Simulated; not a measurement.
Nudged elastic band run: CH8OSi

input.yaml

```yaml
crystal:
  periodic: [false, false, false]
  atoms:
    - { symbol: Si, position_ang: [-0.208657, 0.427292, 0.11055] }
    - { symbol: O, position_ang: [0.115794, 0.129313, 1.70598] }
    - { symbol: C, position_ang: [-0.929872, -0.301649, 2.544489] }
    - { symbol: H, position_ang: [-1.305746, -1.299709, 2.242952] }
    - { symbol: H, position_ang: [-0.545517, -0.375895, 3.574171] }
    - { symbol: H, position_ang: [-1.77855, 0.410329, 2.540054] }
    - { symbol: H, position_ang: [1.082183, 0.846166, -0.508216] }
    - { symbol: H, position_ang: [-1.241286, 1.511748, -0.014168] }
    - { symbol: H, position_ang: [-0.748312, -0.806545, -0.556315] }
    - { symbol: H, position_ang: [0.970904, -2.719482, 1.448883] }
    - { symbol: H, position_ang: [0.91406, -1.953571, 1.528019] }
basis:
  gaussian: { orbitals: def2-mTZVP }
hamiltonian:
  xc: lda
neb:
  order_check: false
  images: 5
  f_tol: 0.05
  max_iterations: 60
  final_atoms:
    - { symbol: Si, position_ang: [-0.15443545, -0.31458253, -0.36428903] }
    - { symbol: O, position_ang: [0.37406294, 0.0100169, 2.23477699] }
    - { symbol: C, position_ang: [-0.81003504, -0.38195239, 2.89308875] }
    - { symbol: H, position_ang: [-1.25286919, -1.29510118, 2.44611196] }
    - { symbol: H, position_ang: [-0.65184032, -0.54567982, 3.97530117] }
    - { symbol: H, position_ang: [-1.53240695, 0.43970545, 2.76825589] }
    - { symbol: H, position_ang: [1.19564857, 0.32325034, -0.31270886] }
    - { symbol: H, position_ang: [-1.23485529, 0.55758894, 0.18875188] }
    - { symbol: H, position_ang: [-0.4756656, -0.54856368, -1.81603447] }
    - { symbol: H, position_ang: [-0.16229031, -1.66693313, 0.28413922] }
    - { symbol: H, position_ang: [1.02968763, -0.70975191, 2.31900549] }
  initial_path:
    images:
      - { positions_ang: [[-0.208657, 0.427292, 0.11055], [0.115794, 0.129313, 1.70598], [-0.929872, -0.301649, 2.544489], [-1.305746, -1.299709, 2.242952], [-0.545517, -0.375895, 3.574171], [-1.77855, 0.410329, 2.540054], [1.082183, 0.846166, -0.508216], [-1.241286, 1.511748, -0.014168], [-0.748312, -0.806545, -0.556315], [0.970904, -2.719482, 1.448883], [0.91406, -1.953571, 1.528019]] }
      - { positions_ang: [[-0.15497655, 0.29775111, 0.07382517], [0.07758915, 0.08621835, 1.8137937], [-0.97831379, -0.33596619, 2.65048722], [-1.45894328, -1.2183587, 2.25737099], [-0.58986471, -0.57274679, 3.62736891], [-1.72720929, 0.4373529, 2.76657295], [1.16010752, 0.59899279, -0.51134011], [-1.09244629, 1.41108667, -0.15803988], [-0.73144085, -0.92789029, -0.53535941], [0.96064295, -2.25549216, 1.13454407], [0.85985614, -1.65295069, 1.4971754]] }
      - { positions_ang: [[-0.1012961, 0.16821021, 0.03710034], [0.03938429, 0.0431237, 1.9216074], [-1.02675558, -0.37028337, 2.75648543], [-1.61214057, -1.13700841, 2.27178999], [-0.63421242, -0.76959859, 3.68056682], [-1.67586857, 0.4643768, 2.9930919], [1.23803204, 0.35181959, -0.51446422], [-0.94360657, 1.31042533, -0.30191177], [-0.71456971, -1.04923558, -0.51440383], [0.95038191, -1.79150232, 0.82020515], [0.80565228, -1.35233037, 1.4663318]] }
      - { positions_ang: [[-0.04761565, 0.03866932, 0.00037551], [0.00117944, 2.905e-05, 2.02942109], [-1.07519737, -0.40460056, 2.86248365], [-1.76533785, -1.05565811, 2.28620898], [-0.67856013, -0.96645038, 3.73376473], [-1.62452786, 0.4914007, 3.21961084], [1.31595656, 0.10464638, -0.51758833], [-0.79476686, 1.209764, -0.44578365], [-0.69769856, -1.17058086, -0.49344824], [0.94012086, -1.32751248, 0.50586622], [0.75144842, -1.05171006, 1.4354882]] }
      - { positions_ang: [[-0.08322225, -0.0790813, -0.12117934], [0.12547394, 0.00335834, 2.09787306], [-0.98680993, -0.39705117, 2.87268535], [-1.59451496, -1.13547247, 2.33950997], [-0.66965353, -0.82619353, 3.81427688], [-1.59382089, 0.47416895, 3.06915919], [1.2758539, 0.17751437, -0.44929517], [-0.941463, 0.99237231, -0.23427181], [-0.62368757, -0.9632418, -0.93431032], [0.57265047, -1.4406527, 0.43195722], [0.84419482, -0.93772401, 1.72999396]] }
      - { positions_ang: [[-0.11882885, -0.19683191, -0.24273418], [0.24976844, 0.00668762, 2.16632502], [-0.89842249, -0.38950178, 2.88288705], [-1.42369208, -1.21528682, 2.39281097], [-0.66074692, -0.68593667, 3.89478903], [-1.56311392, 0.4569372, 2.91870754], [1.23575123, 0.25038235, -0.38100202], [-1.08815914, 0.77498062, -0.02275996], [-0.54967659, -0.75590274, -1.37517239], [0.20518008, -1.55379291, 0.35804822], [0.93694123, -0.82373796, 2.02449973]] }
      - { positions_ang: [[-0.15443545, -0.31458253, -0.36428903], [0.37406294, 0.0100169, 2.23477699], [-0.81003504, -0.38195239, 2.89308875], [-1.25286919, -1.29510118, 2.44611196], [-0.65184032, -0.54567982, 3.97530117], [-1.53240695, 0.43970545, 2.76825589], [1.19564857, 0.32325034, -0.31270886], [-1.23485529, 0.55758894, 0.18875188], [-0.4756656, -0.54856368, -1.81603447], [-0.16229031, -1.66693313, 0.28413922], [1.02968763, -0.70975191, 2.31900549]] }
```

Run as:

```bash
$ dft run input.yaml --threads 2 --pin off --max-ram 3072MiB --backend cpu --events-out ev --progress --plain --runs-dir out
```

Output, in part (warnings, iteration lines, the closing report on the highest movable image, with atoms numbered from 0):

```
NEB end point (image 0): max|allowed force component| = 7.974e-3 eV/Å (the criterion of neb.relax_end_points is 1.000e-2)
NEB end point (image 6): max|allowed force component| = 1.582e-2 eV/Å (the criterion of neb.relax_end_points is 1.000e-2)
NEB iter   1: max|band force component| = 3.428e0 eV/Å  barrier→ = 3.1574 eV  barrier← = 2.7148 eV  Δτ_max = 0.2000 Å  (187 SCF iters)
NEB iter   2: max|band force component| = 2.472e0 eV/Å  barrier→ = 1.9117 eV  barrier← = 1.4692 eV  Δτ_max = 0.2000 Å  (145 SCF iters)
NEB iter   3: max|band force component| = 2.196e0 eV/Å  barrier→ = 1.4010 eV  barrier← = 0.9585 eV  Δτ_max = 0.1968 Å  (149 SCF iters)
NEB iter   4: max|band force component| = 6.943e-1 eV/Å  barrier→ = 1.3850 eV  barrier← = 0.9425 eV  Δτ_max = 0.1664 Å  (144 SCF iters)
NEB iter   5: max|band force component| = 6.034e-1 eV/Å  barrier→ = 1.3827 eV  barrier← = 0.9402 eV  Δτ_max = 0.1996 Å  (143 SCF iters)
NEB iter   6: max|band force component| = 9.501e-1 eV/Å  barrier→ = 1.2793 eV  barrier← = 0.8367 eV  CI = image 3  Δτ_max = 0.1969 Å  (140 SCF iters)
NEB iter   7: max|band force component| = 7.002e-1 eV/Å  barrier→ = 1.6474 eV  barrier← = 1.2049 eV  CI = image 3  Δτ_max = 0.2000 Å  (146 SCF iters)
NEB iter   8: max|band force component| = 5.245e-1 eV/Å  barrier→ = 1.7098 eV  barrier← = 1.2673 eV  CI = image 3  Δτ_max = 0.1602 Å  (142 SCF iters)
NEB iter   9: max|band force component| = 4.107e-1 eV/Å  barrier→ = 1.7122 eV  barrier← = 1.2697 eV  CI = image 3  Δτ_max = 0.1162 Å  (142 SCF iters)
NEB iter  10: max|band force component| = 2.419e-1 eV/Å  barrier→ = 1.6697 eV  barrier← = 1.2272 eV  CI = image 3  Δτ_max = 0.0944 Å  (143 SCF iters)
NEB iter  11: max|band force component| = 2.670e-1 eV/Å  barrier→ = 1.6507 eV  barrier← = 1.2081 eV  CI = image 3  Δτ_max = 0.0473 Å  (139 SCF iters)
NEB iter  12: max|band force component| = 1.818e-1 eV/Å  barrier→ = 1.6448 eV  barrier← = 1.2023 eV  CI = image 3  Δτ_max = 0.0470 Å  (142 SCF iters)
NEB iter  13: max|band force component| = 1.297e-1 eV/Å  barrier→ = 1.6376 eV  barrier← = 1.1951 eV  CI = image 3  Δτ_max = 0.0470 Å  (141 SCF iters)
NEB iter  14: max|band force component| = 1.220e-1 eV/Å  barrier→ = 1.6318 eV  barrier← = 1.1893 eV  CI = image 3  Δτ_max = 0.0469 Å  (142 SCF iters)
NEB iter  15: max|band force component| = 7.656e-2 eV/Å  barrier→ = 1.6264 eV  barrier← = 1.1839 eV  CI = image 3  Δτ_max = 0.0469 Å  (142 SCF iters)
NEB iter  16: max|band force component| = 9.129e-2 eV/Å  barrier→ = 1.6246 eV  barrier← = 1.1820 eV  CI = image 3  Δτ_max = 0.0470 Å  (145 SCF iters)
NEB iter  17: max|band force component| = 1.118e-1 eV/Å  barrier→ = 1.6239 eV  barrier← = 1.1814 eV  CI = image 3  Δτ_max = 0.0237 Å  (146 SCF iters)
NEB iter  18: max|band force component| = 7.387e-2 eV/Å  barrier→ = 1.6218 eV  barrier← = 1.1793 eV  CI = image 3  Δτ_max = 0.0235 Å  (149 SCF iters)
NEB iter  19: max|band force component| = 5.692e-2 eV/Å  barrier→ = 1.6205 eV  barrier← = 1.1780 eV  CI = image 3  Δτ_max = 0.0468 Å  (147 SCF iters)
NEB iter  20: max|band force component| = 5.896e-2 eV/Å  barrier→ = 1.6199 eV  barrier← = 1.1774 eV  CI = image 3  Δτ_max = 0.0235 Å  (147 SCF iters)
NEB iter  21: max|band force component| = 4.790e-2 eV/Å  barrier→ = 1.6196 eV  barrier← = 1.1770 eV  CI = image 3  Δτ_max = 0.0081 Å  (149 SCF iters)
NEB iter  22: max|band force component| = 4.833e-2 eV/Å  barrier→ = 1.6193 eV  barrier← = 1.1768 eV  CI = image 3  Δτ_max = 0.0000 Å  (168 SCF iters)
Total energy: -11032.79949388 eV, -405.4479031000 hartree
Atom 0 at     0.071325    -0.079110     0.110000 Å, force     0.007930     0.001763    -0.004180 eV/Å
Atom 1 at     0.122948    -0.365090     1.936086 Å, force    -0.026997    -0.017557     0.019724 eV/Å
Atom 2 at    -1.060551    -0.390787     2.730863 Å, force     0.013279     0.007538    -0.006234 eV/Å
Atom 3 at    -1.617266    -1.328921     2.567043 Å, force    -0.003075     0.000371    -0.001026 eV/Å
Atom 4 at    -0.785438    -0.295391     3.791268 Å, force    -0.000116    -0.001749    -0.000078 eV/Å
Atom 5 at    -1.689540     0.463680     2.436552 Å, force     0.000186     0.001259     0.000730 eV/Å
Atom 6 at     1.218153     0.464338    -0.686961 Å, force    -0.001172     0.000978    -0.006707 eV/Å
Atom 7 at    -0.754200     1.167140     0.393774 Å, force     0.001535    -0.000741    -0.000269 eV/Å
Atom 8 at    -0.864227    -0.930030    -0.694445 Å, force     0.000305    -0.001812     0.004863 eV/Å
Atom 9 at     1.033136    -1.537356     0.473914 Å, force    -0.002228     0.001994     0.001683 eV/Å
Atom 10 at     0.650664    -1.300475     1.558305 Å, force     0.010353     0.007957    -0.008506 eV/Å
Dipole moment:    -0.283010    -0.089394     0.462366 e Å
```

The run converged. The band force fell under the threshold earlier too, but the program's further tests of the path sent the band on. Neighbouring images differ by up to 1.3 eV, so the band resolves the path poorly. A vibrational analysis at the climbing image gives one clearly imaginary mode, 1069i cm⁻¹: a first-order saddle point. The orbitals stay closed-shell, which can raise the energy where a bond breaks towards radicals; this wasn't checked here.

Final band (atoms are numbered from 1 in the order of the input):

```csv
image,path coordinate (Å),energy (eV),Si1–O2 (Å),H10–H11 (Å),Si1–H10 (Å)
0,0.00,0.00,1.66,0.77,3.62
1,0.91,0.01,1.66,0.77,3.27
2,1.83,0.28,1.67,0.79,2.44
3,2.74,1.62,1.85,1.17,1.78
4,3.78,0.93,2.56,1.68,1.52
5,4.83,0.54,2.83,2.14,1.50
6,5.87,0.44,2.67,2.55,1.50
```

The run took 80 s on 2 threads of Arm Neoverse V2 (shared host), peak memory 0.12 GiB.
